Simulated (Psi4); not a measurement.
# [OF2]+ (SMILES F[O+]F) at UHSE06/cc-pVTZ

Aim: the vertical doublet–quartet gap of [OF2]+ at UHSE06/cc-pVTZ, from 2 runs. 

The results are computed with Psi4 1.11.

1 further run of the same task is left out (it didn't finish).

## Step 1: The structure to begin with

[OF2]+ has 3 atoms, charge +1, and is taken as a doublet. SMILES: `F[O+]F`. The coordinates come from a PBE0-D4/def2-TZVP relaxation.

Bond lengths: F1–O2 1.297 Å, O2–F3 1.297 Å. Angles: F1–O2–F3 108.0°.

## Step 2: Energy and gradient at UHSE06/cc-pVTZ

Contents of input.json:

```json
{
 "schema_name": "qcschema_input",
 "schema_version": 1,
 "molecule": {
  "schema_name": "qcschema_molecule",
  "schema_version": 2,
  "symbols": ["F", "O", "F"],
  "geometry": [1.73892598, -0.58394427, 0.89461524, 0.00120942, 0.95470854, 0.10520105, -1.7401354, -0.37074537, -0.9998352],
  "molecular_charge": 1,
  "molecular_multiplicity": 2,
  "fix_symmetry": "c1"
 },
 "driver": "gradient",
 "model": {
  "method": "hse06",
  "basis": "cc-pVTZ"
 },
 "keywords": {
  "reference": "uks",
  "puream": true,
  "e_convergence": 1e-09,
  "d_convergence": 1e-08,
  "scf_type": "pk",
  "dft_radial_points": 99,
  "dft_spherical_points": 590,
  "maxiter": 100,
  "scf_properties": ["QUADRUPOLE", "WIBERG_LOWDIN_INDICES", "DIPOLE"]
 }
}
```

Started as:

```bash
$ psi4 --qcschema input.json -n 1 --memory 2200MB
```

stdout:

```text
[...]
  Running in c1 symmetry.
[...]
  Nuclear repulsion =   79.155290790406781
[...]
  Multiplicity = 2
[...]
  Nalpha       = 13
  Nbeta        = 12
[...]
    Number of basis functions: 90
[...]
   @UKS iter   1:  -273.96115824650309    4.57689e-01   5.90906e-03 ADIIS/DIIS
[...]
   @UKS iter  13:  -274.05692612979072   -1.02943e-10   8.04960e-09 DIIS
[...]
   @S^2 Observed:                7.535149461E-01
[...]
    Orbital Energies [Eh]
    ---------------------
    Alpha Occupied:
       1A    -25.273567     2A    -25.273558     3A    -19.919545
       4A     -1.865387     5A     -1.694232     6A     -1.360401
       7A     -1.066333     8A     -1.039273     9A     -1.015344
      10A     -0.885331    11A     -0.841119    12A     -0.838197
      13A     -0.773648
    Alpha Virtual:
      14A     -0.435338    15A     -0.385713    16A      0.182405
      17A      0.191295    18A      0.192636    19A      0.325163
      20A      0.366543    21A      0.393770    22A      0.428931
      23A      0.441858    24A      0.458482    25A      0.560214
[...]
  @UKS Final Energy:  -274.05692612979072
   => Energetics <=
    Nuclear Repulsion Energy =             79.1552907904067808
    One-Electron Energy =                -527.9279102375664934
    Two-Electron Energy =                 196.8307124590724868
    DFT Exchange-Correlation Energy =     -22.1150191417034918
    Empirical Dispersion Energy =           0.0000000000000000
    VV10 Nonlocal Energy =                  0.0000000000000000
    Total Energy =                       -274.0569261297907246
[...]
 Multipole Moments:
 ------------------------------------------------------------------------------------
     Multipole            Electronic (a.u.)      Nuclear  (a.u.)        Total (a.u.)
 ------------------------------------------------------------------------------------
 L = 1.  Multiply by 2.5417464519 to convert [e a0] to [Debye]
 Dipole X            :         -0.0112344            0.0231422            0.0119078
 Dipole Y            :         -0.2076269            0.4280823            0.2204554
 Dipole Z            :         -0.0000000            0.0000000           -0.0000000
 Magnitude           :                                                    0.2207767
 L = 2.  Multiply by 1.3450342976 to convert [e a0^2] to [Debye ang]
 Quadrupole XX       :        -77.5316072           70.6492867           -6.8823205
 Quadrupole XY       :          3.0930259           -3.1978945           -0.1048686
[...]
  -Total Gradient:
     Atom            X                  Y                   Z
    ------   -----------------  -----------------  -----------------
       1       -0.002371859365     0.001555993585    -0.000000000000
       2       -0.000157544296    -0.002845111616    -0.000000000000
       3        0.002529662912     0.001293701783    -0.000000000000
[...]
```

The result, in JSON:

```text
{
 "driver": "gradient",
 "model": {
  "method": "hse06",
  "basis": "cc-pVTZ"
 },
 "success": true,
 "return_result": [-0.0023718593646448183, 0.0015559935847734296, -5.190481694326238e-14, -0.00015754429616927218, -0.0028451116158923484, -1.4240671236025034e-14, 0.002529662912090669, 0.001293701782977802, -4.468653804995556e-14],
 "properties": {
  "calcinfo_nbasis": 90,
  "calcinfo_nmo": 90,
  "calcinfo_nalpha": 13,
  "calcinfo_nbeta": 12,
  "calcinfo_natom": 3,
  "nuclear_repulsion_energy": 79.15529079040678,
  "return_energy": -274.0569261297907,
  "return_gradient": [-0.0023718593646448183, 0.0015559935847734296, -5.190481694326238e-14, -0.00015754429616927218, -0.0028451116158923484, -1.4240671236025034e-14, 0.002529662912090669, 0.001293701782977802, -4.468653804995556e-14],
  "scf_one_electron_energy": -527.9279102375665,
  "scf_two_electron_energy": 196.8307124590725,
  "scf_xc_energy": -22.115019141703492,
  "scf_dipole_moment": [0.011907823272765877, 0.2204553763856523, -1.5891648299706732e-15],
  "scf_total_energy": -274.0569261297907,
  "scf_total_gradient": [-0.0023718593646448183, 0.0015559935847734296, -5.190481694326238e-14, -0.00015754429616927218, -0.0028451116158923484, -1.4240671236025034e-14, 0.002529662912090669, 0.001293701782977802, -4.468653804995556e-14],
  "scf_iterations": 13
 }
}
```

Run time: 26 s. Hardware: 1 thread of Intel Xeon 6975P-C (Granite Rapids), shared host; peak memory 0.79 GiB.

## Step 3: The quartet

Contents of f2o.in:

```
memory 2200 MB

molecule m {
  1 4
  F
  O 1 r2
  F 2 r3 1 a3

  r2 = 1.297325
  r3 = 1.297317
  a3 = 108.01616
  symmetry c1
  no_reorient
  no_com
}

set globals {
  basis cc-pVTZ
  reference uks
  puream true
  e_convergence 1e-09
  d_convergence 1e-08
  scf_type pk
  dft_radial_points 99
  dft_spherical_points 590
  maxiter 100
}

e_tot, wfn = gradient('hse06', return_wfn=True)
oeprop(wfn, 'DIPOLE', 'WIBERG_LOWDIN_INDICES', 'MAYER_INDICES')
print_variables()
```

Started as:

```bash
$ psi4 -i f2o.in -o f2o.out -n 1
```

f2o.out:

```text
[...]
  Running in c1 symmetry.
[...]
  Nuclear repulsion =   79.155285640106115
[...]
  Multiplicity = 4
[...]
  Nalpha       = 14
  Nbeta        = 11
[...]
    Number of basis functions: 90
[...]
   @UKS iter   1:  -273.73452843860775    6.84318e-01   3.75503e-03 DIIS/ADIIS
[...]
   @UKS iter  15:  -273.78415130092105    9.20295e-11   2.72404e-09 DIIS
[...]
   @S^2 Observed:                3.769688480E+00
[...]
    Orbital Energies [Eh]
    ---------------------
    Alpha Occupied:
       1A    -25.263102     2A    -25.263075     3A    -19.850090
       4A     -1.860225     5A     -1.706887     6A     -1.381152
       7A     -1.085755     8A     -1.044794     9A     -1.026058
      10A     -0.888903    11A     -0.881829    12A     -0.867424
      13A     -0.768578    14A     -0.542327
    Alpha Virtual:
      15A     -0.403048    16A      0.170341    17A      0.177301
      18A      0.197344    19A      0.314266    20A      0.361061
      21A      0.383224    22A      0.431701    23A      0.441915
      24A      0.458543    25A      0.551222    26A      0.898578
[...]
  @UKS Final Energy:  -273.78415130092105
   => Energetics <=
    Nuclear Repulsion Energy =             79.1552856401061149
    One-Electron Energy =                -528.1532301849534861
    Two-Electron Energy =                 197.4036517623970894
    DFT Exchange-Correlation Energy =     -22.1898585184707606
    Empirical Dispersion Energy =           0.0000000000000000
    VV10 Nonlocal Energy =                  0.0000000000000000
    Total Energy =                       -273.7841513009210530
[...]
  -Total Gradient:
     Atom            X                  Y                   Z
    ------   -----------------  -----------------  -----------------
       1        0.099326901746    -0.268631872623    -0.000000000000
       2        0.125407116015     0.091071623171    -0.000000000000
       3       -0.224753905397     0.177545807429    -0.000000000000
[...]
 Multipole Moments:
 ------------------------------------------------------------------------------------
     Multipole            Electronic (a.u.)      Nuclear  (a.u.)        Total (a.u.)
 ------------------------------------------------------------------------------------
 L = 1.  Multiply by 2.5417464519 to convert [e a0] to [Debye]
 Dipole X            :          0.1487131           -0.3468660           -0.1981529
 Dipole Y            :          0.1079035           -0.2519404           -0.1440369
 Dipole Z            :          0.0000000            0.0000000            0.0000000
 Magnitude           :                                                    0.2449719
[...]
```

It took 28 s on 1 thread of Intel Xeon 6975P-C (Granite Rapids), shared host; peak memory 0.8 GiB.

## Step 4: Results

Level: UHSE06/cc-pVTZ.

| quantity | value |
| --- | --- |
| doublet: total energy | -274.05693 Eh |
| doublet: HOMO energy (highest over α and β) | -21.05 eV |
| doublet: LUMO energy (lowest over α and β) | -16.39 eV |
| doublet: ⟨S²⟩ | 0.754 |
| doublet: largest force on an atom | 0.147 eV/Å |
| quartet: total energy | -273.78415 Eh |
| quartet: HOMO energy (highest over α and β) | -14.76 eV |
| quartet: ⟨S²⟩ | 3.770 |
| quartet: largest force on an atom | 14.728 eV/Å |
| vertical energy of the quartet above the doublet | 7.423 eV |

What this shows: At this shape the quartet lies 7.42 eV (716 kJ/mol) above the doublet.
